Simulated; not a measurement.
# C3H4F2 (cis-1,2-difluorocyclopropane) at RPA@PBE/def2-SVP

What is the energy change on altering one bond length of C3H4F2 (cis-1,2-difluorocyclopropane) at RPA@PBE/def2-SVP? 

Program for the calculation: unnamed code.

50 further runs of the same task are left out: 50 set aside as unsound or not needed. Runs told in other sessions of the task aren't counted.

## Step 1: The structure to begin with

The species is C3H4F2 (9 atoms), meant as a singlet with charge 0. As SMILES, `FC1CC1F`. The shape is that of a PBE0-D4/def2-TZVP optimisation.

Bond lengths: F1–C2 1.356 Å, C2–C3 1.495 Å, C2–C4 1.489 Å, C3–C4 1.495 Å, C4–F5 1.356 Å, C2–H6 1.084 Å, C3–H7 1.083 Å, C3–H8 1.084 Å, C4–H9 1.084 Å. Some angles: F1–C2–C3 117.2°, F1–C2–C4 117.5°, C3–C2–C4 60.1°, C2–C3–C4 59.7°, C2–C4–C3 60.1°, C2–C4–F5 117.4°, C3–C4–F5 117.2°, F1–C2–H6 112.2°, C3–C2–H6 120.8°, C4–C2–H6 119.9°.

## Step 2: A single-point energy at RPA@PBE/def2-SVP

Input file in.yaml:

```yaml
crystal:
  periodic: [false, false, false]
  atoms:
    - {symbol: F, position_ang: [-0.169600, 1.608000, -1.012600]}
    - {symbol: C, position_ang: [0.216800, 0.825500, 0.025400]}
    - {symbol: C, position_ang: [0.580500, -0.591100, -0.284000]}
    - {symbol: C, position_ang: [-0.696000, -0.279700, 0.428900]}
    - {symbol: F, position_ang: [-1.848900, -0.425100, -0.270300]}
    - {symbol: H, position_ang: [0.755400, 1.385300, 0.781900]}
    - {symbol: H, position_ang: [1.394400, -1.070200, 0.245000]}
    - {symbol: H, position_ang: [0.461700, -0.872500, -1.323800]}
    - {symbol: H, position_ang: [-0.820200, -0.522400, 1.478400]}
basis:
  gaussian: {orbitals: def2-SVP}
hamiltonian: {xc: {name: PBE}}
correlation: {method: rpa, frozen_orbitals: {C: 1, F: 1, H: 0}}
accuracy: high
```

The run is started by

```bash
dft run in.yaml --threads 1 --pin off --max-ram 2610MiB --events-out events.jsonl --progress --plain --runs-dir runs
```

What it wrote:

```text
Warning: RAYON_NUM_THREADS=1 ignored (pool sized by the plan → 1); use --threads N
Functional definition: PBE
  name "PBE"
  parameter kappa = 0.804
  parameter beta = 0.06672455060314922
  exchange = pbe_x(kappa = kappa, mu = beta*pi^2/3)
  correlation = pbe_c(beta = beta)
2132 factors; integrals over basis functions are off by at most 3.5e-9 eV
mean field evaluation 1: about -8586.8821 eV, gradient 4.8e1 eV
mean field evaluation 2: about -8586.8708 eV, gradient 4.8e1 eV
mean field evaluation 4: about -8592.4157 eV, gradient 1.0e1 eV
mean field evaluation 8: about -8592.5813 eV, gradient 8.2e-1 eV
mean field evaluation 16: about -8592.5826 eV, gradient 2.8e-5 eV
mean field -8592.58263815 eV, -315.7715876905 hartree, gradient 1.1e-8 eV, S^2 0.000000; 0 other end points of the search recorded, 0 dependent functions left out
5 core orbitals not correlated: weight in the atoms' cores, before any rotation towards them, 1.000 or more for the frozen orbitals, at most 0.000 for the correlated occupied ones
reference -8557.02517225 eV, -314.4648749203 hartree; 15, 15 occupied and 70, 70 virtual orbitals, 2132 factors
Total energy: -8589.16954333 eV, -315.6461587690 hartree
```

Run time: 11 s. Hardware: 1 thread of Arm Neoverse V2, shared host; peak memory 0.37 GiB.

## Step 3: The distorted shape at the same level

Input file in.yaml:

```yaml
crystal:
  periodic: [false, false, false]
  atoms:
    - {symbol: F, position_ang: [-0.074563, 1.833114, -0.180784]}
    - {symbol: C, position_ang: [0.311837, 1.050614, 0.857216]}
    - {symbol: C, position_ang: [0.675537, -0.365986, 0.547816]}
    - {symbol: C, position_ang: [-0.600963, -0.054586, 1.260716]}
    - {symbol: F, position_ang: [-1.753863, -0.199986, 0.561516]}
    - {symbol: H, position_ang: [0.850437, 1.610414, 1.613716]}
    - {symbol: H, position_ang: [1.489437, -0.845086, 1.076816]}
    - {symbol: H, position_ang: [0.461700, -0.872500, -1.323800]}
    - {symbol: H, position_ang: [-0.725163, -0.297286, 2.310216]}
basis:
  gaussian:
    orbitals: def2-SVP
hamiltonian:
  xc: pbe
correlation:
  method: rpa
  frozen_orbitals: {C: 1, F: 1, H: 0}
accuracy: high
```

The run is started by

```bash
dft run in.yaml --threads 1 --pin off --max-ram 2610MiB --events-out events.jsonl --progress --plain --runs-dir runs
```

What it wrote:

```text
Warning: RAYON_NUM_THREADS=1 ignored (pool sized by the plan → 1); use --threads N
Functional definition: PBE
  name "PBE"
  parameter kappa = 0.804
  parameter beta = 0.06672455060314922
  exchange = pbe_x(kappa = kappa, mu = beta*pi^2/3)
  correlation = pbe_c(beta = beta)
2133 factors; integrals over basis functions are off by at most 3.6e-9 eV
mean field evaluation 1: about -8580.7077 eV, gradient 5.4e1 eV
mean field evaluation 2: about -8580.6977 eV, gradient 5.4e1 eV
mean field evaluation 4: about -8588.6162 eV, gradient 1.6e1 eV
mean field evaluation 8: about -8589.2535 eV, gradient 4.6e-1 eV
mean field evaluation 16: about -8589.2531 eV, gradient 1.7e-4 eV
mean field evaluation 32: about -8589.0333 eV, gradient 6.4e0 eV
mean field -8589.25313537 eV, -315.6492307198 hartree, gradient 5.4e-8 eV, S^2 0.000000; 2 other end points of the search recorded, 0 dependent functions left out
5 core orbitals not correlated: weight in the atoms' cores, before any rotation towards them, 1.000 or more for the frozen orbitals, at most 0.000 for the correlated occupied ones
reference -8552.72238450 eV, -314.3067503871 hartree; 15, 15 occupied and 70, 70 virtual orbitals, 2133 factors
Total energy: -8585.73163640 eV, -315.5198180200 hartree
```

It took 12 s on 1 thread of Arm Neoverse V2, shared host; peak memory 0.38 GiB.

## Step 4: Results

At RPA@PBE/def2-SVP, 5 core orbitals frozen:

| quantity | value |
| --- | --- |
| first shape: total energy | -315.64616 Eh |
| first shape: RPA correlation energy (valence) | -1181.3 mEh |
| distorted shape: total energy | -315.51982 Eh |
| distorted shape: RPA correlation energy (valence) | -1213.1 mEh |
| energy change with the C3–H8 bond stretched from 1.084 to 1.951 Å | 3.438 eV |

In words: With the C3–H8 bond stretched from 1.084 to 1.951 Å the energy rises by 3.44 eV (79 kcal/mol). The first shape isn't relaxed at this level, so the change isn't measured from a minimum. A restricted reference can't describe the breaking bond well at this length.
